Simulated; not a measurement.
What each rung costs, and what it gives

Saddle point of CH6N2O2, singlet (CH₃NO₂ ([NH2][C]([O])[OH]) + NH₃ → CH₃NO₂ ([NH2][C]([O])[OH]) + NH₃; bonds formed: H1–N7, O5–H6; bonds broken: H1–O2, H6–N7), PBE0-D4/def2-TZVP structure:

H1  (-0.911, 0.146, -1.002)
O2  (-0.646, -0.964, -0.100)
C3  (0.294, -0.532, 0.635)
N4  (0.735, -1.349, 1.631)
O5  (0.840, 0.608, 0.530)
H6  (0.117, 1.234, -0.566)
N7  (-0.680, 1.184, -1.352)
H8  (1.578, -1.097, 2.112)
H9  (0.435, -2.306, 1.627)
H10  (-0.328, 1.231, -2.299)
H11  (-1.434, 1.843, -1.215)
(Å)

Barriers are electronic and count from the start structure reached by relaxing down the imaginary mode.

Computed with an electronic-structure code (basis: as named in each row); correlated methods freeze the cores. B3LYP uses VWN-RPA correlation. Extrapolation: Hartree–Fock as exp(−7.88 √X), correlation as X^−2.97.

Times are rough, for one single point on 4 threads of a shared host (Arm Neoverse V1).

The estimate by CCSD(T) at an estimated basis limit (MP2 extrapolated from triple and quadruple zeta, plus CCSD(T) − MP2 in triple zeta) is 51.1 kJ/mol.

```json
{"method": "HF", "basis": "STO-3G", "time (s)": "under 1", "barrier (kJ/mol)": "114.6", "method less estimate": "63.5"}
{"method": "PBE-D4", "basis": "STO-3G", "time (s)": "under 1", "barrier (kJ/mol)": "-30.9", "method less estimate": "-81.9"}
{"method": "SPW92", "basis": "def2-SVP", "time (s)": "under 1", "barrier (kJ/mol)": "5.6", "method less estimate": "-45.4"}
{"method": "B3LYP-D4", "basis": "6-31G", "time (s)": "under 1", "barrier (kJ/mol)": "16.5", "method less estimate": "-34.6"}
{"method": "PBE-D4", "basis": "def2-SVP", "time (s)": "under 1", "barrier (kJ/mol)": "28.6", "method less estimate": "-22.5"}
{"method": "PBE0-D4", "basis": "def2-SVP", "time (s)": "under 1", "barrier (kJ/mol)": "38.5", "method less estimate": "-12.6"}
{"method": "SPW92", "basis": "def2-TZVPP", "time (s)": "1", "barrier (kJ/mol)": "9.8", "method less estimate": "-41.3"}
{"method": "PBE-D4", "basis": "def2-TZVPP", "time (s)": "2", "barrier (kJ/mol)": "32.6", "method less estimate": "-18.5"}
{"method": "BLYP-D4", "basis": "def2-TZVPP", "time (s)": "2", "barrier (kJ/mol)": "40.8", "method less estimate": "-10.3"}
{"method": "B3LYP-D4", "basis": "def2-TZVPP", "time (s)": "2", "barrier (kJ/mol)": "46.9", "method less estimate": "-4.2"}
{"method": "BHLYP-D4", "basis": "def2-TZVPP", "time (s)": "2", "barrier (kJ/mol)": "57.4", "method less estimate": "6.3"}
{"method": "CCSD(T)", "basis": "def2-SVP", "time (s)": "3", "barrier (kJ/mol)": "56.9", "method less estimate": "5.8"}
{"method": "PBE0-D4", "basis": "def2-TZVPP", "time (s)": "3", "barrier (kJ/mol)": "41.4", "method less estimate": "-9.7"}
{"method": "CAM-B3LYP-D4", "basis": "def2-TZVPP", "time (s)": "3", "barrier (kJ/mol)": "46.7", "method less estimate": "-4.3"}
{"method": "wB97M-V", "basis": "def2-SVP", "time (s)": "4", "barrier (kJ/mol)": "48.3", "method less estimate": "-2.8"}
{"method": "r2SCAN-D4", "basis": "def2-TZVPP", "time (s)": "4", "barrier (kJ/mol)": "37.4", "method less estimate": "-13.7"}
{"method": "r2SCAN0-D4", "basis": "def2-TZVPP", "time (s)": "4", "barrier (kJ/mol)": "44.2", "method less estimate": "-6.9"}
{"method": "B2PLYP", "basis": "def2-TZVPP", "time (s)": "5", "barrier (kJ/mol)": "49.2", "method less estimate": "-1.9"}
{"method": "PBE-QIDH", "basis": "def2-TZVPP", "time (s)": "5", "barrier (kJ/mol)": "46.4", "method less estimate": "-4.6"}
{"method": "wB97X-V", "basis": "def2-TZVPP", "time (s)": "6", "barrier (kJ/mol)": "50.0", "method less estimate": "-1.1"}
{"method": "RPA on PBE", "basis": "def2-TZVPP", "time (s)": "7", "barrier (kJ/mol)": "53.8", "method less estimate": "2.8"}
{"method": "wB97M-V", "basis": "def2-TZVPP", "time (s)": "8", "barrier (kJ/mol)": "51.7", "method less estimate": "0.6"}
{"method": "B97M-V", "basis": "def2-TZVPP", "time (s)": "8", "barrier (kJ/mol)": "54.6", "method less estimate": "3.5"}
{"method": "MP2", "basis": "def2-QZVPP", "time (s)": "22", "barrier (kJ/mol)": "46.4", "method less estimate": "-4.6"}
{"method": "CCSD(T)", "basis": "def2-TZVPP", "time (s)": "57", "barrier (kJ/mol)": "52.6", "method less estimate": "1.6"}
```

All methods are single points on the PBE0-D4 structures; a negative value means that the method puts the saddle structure below the start.

T1 diagnostic: at most 0.015.

Labels in which every atom is bracketed show which atoms are joined, not bond orders.
